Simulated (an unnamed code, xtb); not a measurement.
**Two isomers of C2H3FS**

Structure a: `F[C@@H]1CS1`, a singlet. Structure b: `CC(F)=S`, a singlet. Both are isolated molecules in the gas phase, relaxed with PBE0-D3(BJ)/def2-SVP.

Quicker runs give these differences E(b) − E(a): GFN2-xTB −10.9 kJ/mol; HF/STO-3G −1.9 kJ/mol (at GFN2-xTB geometries); r2SCAN-D4/def2-SVP −48.8 kJ/mol (at GFN2-xTB geometries).

Estimate E(b) − E(a) at the level CCSD(T)/def2-TZVP.

Calculated at CCSD(T)/def2-TZVP: E(b) − E(a) = −48.0 kJ/mol, so structure b lies lower.

The same difference at several levels:

```csv
level,geometry,E(b) − E(a) (kJ/mol),departure from the last row (kJ/mol),"job, with rough time for the two"
GFN2-xTB,GFN2-xTB,−10.9,+37.2,optimisation
HF/STO-3G,GFN2-xTB,−1.9,+46.2,"single point, 0.2 s"
r2SCAN-D4/def2-SVP,GFN2-xTB,−48.8,−0.8,"single point, 1.9 s"
PBE0-D3(BJ)/def2-SVP,PBE0-D3(BJ)/def2-SVP,−42.0,+6.1,"optimisation, 32 s"
HF/def2-TZVP,PBE0-D3(BJ)/def2-SVP,−51.8,−3.7,part of the CCSD(T) run
MP2/def2-TZVP,PBE0-D3(BJ)/def2-SVP,−42.6,+5.5,part of the CCSD(T) run
CCSD(T)/def2-TZVP,PBE0-D3(BJ)/def2-SVP,−48.0,,"single point, 30 s"
```

As drawn, b has 1 C=S in place of 2 C–S. Structure a has a 3-membered ring, b no ring.

HF/STO-3G finds them nearly level. The largest departure from CCSD(T)/def2-TZVP is that of HF/STO-3G, 46.2 kJ/mol.

With harmonic frequencies from PBE0-D3(BJ)/def2-SVP (ideal gas, rigid rotor, one conformer each, 298.15 K, 1 atm): the zero-point term adds −2.5 kJ/mol; ΔH is −48.9 and ΔG −52.8 kJ/mol.

The correlated steps freeze 8 core orbitals. Mirror images aren't counted in ΔG. Codes used: unnamed code, xtb 6.7.1; the last row on 1 thread of Intel(R) Xeon(R) 6975P-C (Granite Rapids) on a shared host.
